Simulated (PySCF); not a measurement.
Isomers of C3H5FO, mass 76.032 u with the commonest isotopes. Computed with PBE0-D3(BJ)/def2-SVP geometry optimisation, gas phase (PySCF 2.14.0). One conformer each, none proved a minimum here; rigid rotors.

Task: Order these by radius of gyration √(Σ m r²/M), smallest first.
A. `[CH2:1]=[C:2]([F:3])[O:4][CH3:5]` with C1–C2–O4–C5 180°
B. `[C@]1(F)(C)OC1`
C. `[CH3:1][C@H:2]([F:3])[CH:4]=[O:5]` with C1–C2–C4–O5 -47°

Result: B (1.354 Å), A (1.464 Å), C (1.535 Å).

Task: Order these by rotational constant C, largest first.
A. `[CH2:1]=[C:2]([F:3])[O:4][CH3:5]` with C1–C2–O4–C5 180°
B. `[CH3:1][C@H:2]([F:3])[CH:4]=[O:5]` with C1–C2–C4–O5 -47°
C. `C[C@@]1(F)CO1`

Result: C (4170 MHz), A (3134 MHz), B (2919 MHz).

Task: Order these by rotational constant A, largest first.
A. `[CH2:1]=[C:2]([F:3])[O:4][CH3:5]` with C1–C2–O4–C5 180°
B. `[CH3:1][C@H:2]([F:3])[CH:4]=[O:5]` with C1–C2–C4–O5 -47°
C. `C[C@@]1(F)CO1`

Result: A (10271 MHz), B (8512 MHz), C (7293 MHz).

| SMILES | point group | Ia (u·Å²) | Ib (u·Å²) | Ic (u·Å²) | κ | μa (D) | μb (D) | μc (D) |
| --- | --- | --- | --- | --- | --- | --- | --- | --- |
| C[C@@]1(F)CO1 | C1 | 69.30 | 88.41 | 121.21 | -0.01 | 0.25 | 1.47 | 1.72 |
| C=C(F)OC | – | 49.21 | 115.28 | 161.25 | -0.65 | 1.55 | 0.25 | 0.00 |
| C[C@H](F)C=O | C1 | 59.37 | 125.82 | 173.15 | -0.61 | 1.05 | 0.43 | 0.47 |

Cost: 3 timed runs behind this (PBE0-D3(BJ)/def2-SVP geometry optimisation; inputs of 10 atoms) took 12 to 24 s of wall time each, on one thread of Arm Neoverse V1 or Arm Neoverse V2 (where recorded). Some hosts were shared with other jobs, which can slow a run.
